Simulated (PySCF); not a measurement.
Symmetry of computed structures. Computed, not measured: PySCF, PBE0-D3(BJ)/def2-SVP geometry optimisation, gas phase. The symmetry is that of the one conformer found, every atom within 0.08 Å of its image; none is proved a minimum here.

**Question.** What symmetry has `Fc1ccon1`?

**Answer.** Cs; asymmetric top; symmetry number 1; 2 operations, which sort the 8 atoms into 8 sets; dipole 3.38 D, in the ab plane, which is the mirror; A, B, C = 9713, 3705, 2682 MHz.

**Question.** What symmetry has `[CH:1]1=[CH:2][C:3]2([CH:4]=[CH:5]1)[CH:6]=[CH:7][CH:8]=[CH:9]2`?

**Answer.** D2d; prolate symmetric top; symmetry number 4; 8 operations, which sort the 17 atoms into 5 sets; dipole forbidden by symmetry (computed 0.00 D); heavy atoms equivalent by symmetry: C1/C5/C7/C8, C2/C4/C6/C9.

**Question.** Point group, rotor type and polarity of `[CH2:1]=[CH:2][SnH2:3][PH2:4]` with C1–C2–Sn3–P4 -101°, C2–Sn3–P4–H -160° and -67°?

**Answer.** C1; asymmetric top; symmetry number 1; this conformer is chiral (no improper operation); dipole 0.97 D.

**Question.** `[O:1]=[CH:2][c:3]1[cH:4][cH:5][cH:6][cH:7][cH:8]1` with O1–C2–C3–C4 180° (benzaldehyde): symmetry, top, dipole?

**Answer.** Cs; asymmetric top; symmetry number 1; 2 operations, which sort the 14 atoms into 14 sets; dipole 3.16 D, in the ab plane, which is the mirror; heavy atoms equivalent by symmetry: none.

Time and hardware: 4 timed runs behind this (PBE0-D3(BJ)/def2-SVP geometry optimisation; inputs of 8 to 17 atoms) needed 27 to 52 s of wall time each, on one thread of Arm Neoverse V1 (where recorded). Some hosts were shared, so the times are rough.
